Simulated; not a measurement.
Input (HF/def2-TZVP):

Input:
```yaml
crystal:
  periodic: [false, false, false]
  atoms:
    - {symbol: C, position_ang: [1.28821393, 0.13704514, 0.01192045]}
    - {symbol: C, position_ang: [0.00466619, 0.47258385, 0.00111358]}
    - {symbol: H, position_ang: [1.60232982, -0.90099925, 0.01239769]}
    - {symbol: H, position_ang: [2.07098219, 0.88456380, 0.02066987]}
    - {symbol: H, position_ang: [-0.26121508, 1.52666987, 0.00110742]}
    - {symbol: C, position_ang: [-1.13838143, -0.49205935, -0.01137507]}
    - {symbol: H, position_ang: [-0.78875001, -1.52536103, -0.01056700]}
    - {symbol: H, position_ang: [-1.78307485, -0.34713453, 0.86039285]}
    - {symbol: H, position_ang: [-1.76726422, -0.34315674, -0.89395457]}
basis:
  gaussian:
    orbitals: def2-TZVP
hamiltonian:
  xc: {name: HF}
relax: {f_tol: 0.003, max_steps: 100}
```

End of the output:

```
mean field evaluation 64: about -3186.9530 eV, gradient 1.7e-5 eV
mean field -3186.95296638 eV, -117.1183613200 hartree, gradient 1.7e-5 eV, S^2 0.000000; 1 other end points of the search recorded, 0 dependent functions left out
the calculation of the forces begins
reference -3186.95296638 eV, -117.1183613200 hartree; 12, 12 occupied and 117, 117 virtual orbitals, 963 factors
Total energy: -3186.95296638 eV, -117.1183613200 hartree
Atom 0 at     1.281620     0.137229     0.011861 Å, force     0.000296    -0.000621     0.000001 eV/Å
Atom 1 at     0.009226     0.470270     0.001149 Å, force    -0.000767     0.000720    -0.000005 eV/Å
Atom 2 at     1.597364    -0.891479     0.012375 Å, force     0.000062     0.000171     0.000001 eV/Å
Atom 3 at     2.056242     0.881690     0.020531 Å, force     0.000019     0.000260     0.000001 eV/Å
Atom 4 at    -0.253046     1.516122     0.001157 Å, force     0.000356    -0.000294     0.000003 eV/Å
Atom 5 at    -1.138636    -0.493755    -0.011381 Å, force     0.000205    -0.000584     0.000001 eV/Å
Atom 6 at    -0.793034    -1.520168    -0.010594 Å, force    -0.000190     0.000229    -0.000001 eV/Å
Atom 7 at    -1.773986    -0.345859     0.856655 Å, force     0.000008     0.000060     0.000035 eV/Å
Atom 8 at    -1.758244    -0.341899    -0.890048 Å, force     0.000009     0.000060    -0.000035 eV/Å
Dipole moment:    -0.081107    -0.005397    -0.000743 e Å
```
